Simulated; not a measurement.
Results of LDA (PAW) for diamond.

A relaxed, unreconstructed (111) slab, cut so that each outermost atom keeps one bond and has three broken ones (not the usual, lower-energy cut with one broken bond per surface atom), has 12 atoms, two equal faces of 5.402 Å² each and an energy of -2906.7181 eV. A bulk cell of 6 atoms with the same orientation and in-plane k mesh has -1457.9814 eV. Energies are extrapolated to zero smearing.

Run with plane-wave cutoff 500 eV, 12×12×1 k mesh (along the axes of the cell as run), gaussian smearing 0.02 eV, scalar-relativistic PAW data made under PBE.

Worked out: γ = (E_slab − N E_bulk per atom)/2A = [-2906.7181 − 12 × (-1457.9814/6)]/(2 × 5.402) = 0.8557 eV/Å². With 16.022 J/m² per eV/Å² this is 13.71 J/m², or 4.62 eV per surface cell and face.
